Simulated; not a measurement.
Two isomers of C2H4OS: A = `O=CCS`, B = `CSC=O`.

Computed with an electronic-structure code on PBE0-D4/def2-TZVP structures; ΔE is electronic, products minus reactants. CCSD(T)/CBS is the MP2 limit (def2-TZVPP, def2-QZVPP) plus CCSD(T) − MP2 in def2-TZVPP, frozen cores. DFT in def2-TZVPP. One conformer a species, not always the lowest.

A:

Z-matrix (Å, degrees):
```
C
C 1 1.501
S 1 1.800 2 114.6
H 1 1.096 2 107.1 3 -123.3
H 1 1.096 2 106.9 3 123.3
O 2 1.198 1 125.6 3 -0.7
H 2 1.110 1 113.6 3 179.4
H 3 1.347 1 93.7 2 1.0
```

B:

```xyz
8

C     0.659    0.910   -0.395
S     0.707   -0.351    0.881
C    -0.803   -1.168    0.538
O    -1.573   -0.875   -0.333
H     0.626    0.446   -1.379
H     1.568    1.501   -0.290
H    -0.216    1.544   -0.261
H    -0.967   -2.008    1.238
```

(1) Which is lower in electronic energy at CCSD(T)/CBS, and by how much? (Estimate.)

(2) Give E(B) − E(A) in kcal/mol with LDA (SPW92), r2SCAN-D4, PBE0-D4, HF/def2-TZVPP, BLYP-D4, CCSD(T)/def2-SVP, CCSD(T)/def2-TZVPP. (Best estimate.)

(3) Does the order hold for the free energy at 298.15 K (harmonic terms from PBE0-D4)? (An estimate is asked.)

Largest T1 diagnostic: 0.016.

Results:

(1) The program gave: B, by 8.1 kcal/mol.

(2) The calculation gave: LDA (SPW92) -9.8, r2SCAN-D4 -11.3, PBE0-D4 -9.4, HF/def2-TZVPP -6.2, BLYP-D4 -11.4, CCSD(T)/def2-SVP -6.6, CCSD(T)/def2-TZVPP -7.7. None reverses the order clearly.

(3) Computed: Yes: G(B) − G(A) = -7.2 kcal/mol, for one conformer each.

From r2SCAN to r2SCAN0 (25 % exact exchange), in def2-TZVPP and without D4, E(B) − E(A) moves by +1.6 kcal/mol. In def2-TZVPP, CCSD(T) changes the Hartree–Fock value by −1.5 kcal/mol (the triples alone add −0.9 kcal/mol) and MP2 changes it by −2.6 kcal/mol.

Wall times of runs on species here (8 atoms): BLYP-D4/def2-TZVPP single point (2 runs), 1.1 to 1.9 s each; CCSD(T)/def2-SVP single point (2 runs), 1.4 to 2.3 s each; r2SCAN-D4/def2-TZVPP single point (2 runs), 2.3 to 4.7 s each; MP2/def2-QZVPP single point (2 runs), 11 to 17 s each; CCSD(T)/def2-TZVPP single point (2 runs), 19 to 55 s each; PBE0-D4/def2-TZVP vibrational analysis (2 runs), 55 to 93 s each. They ran on 2 threads of Arm Neoverse V1 or Intel Xeon 6975P-C. The hosts were shared, so the times are rough. The program was a development build.
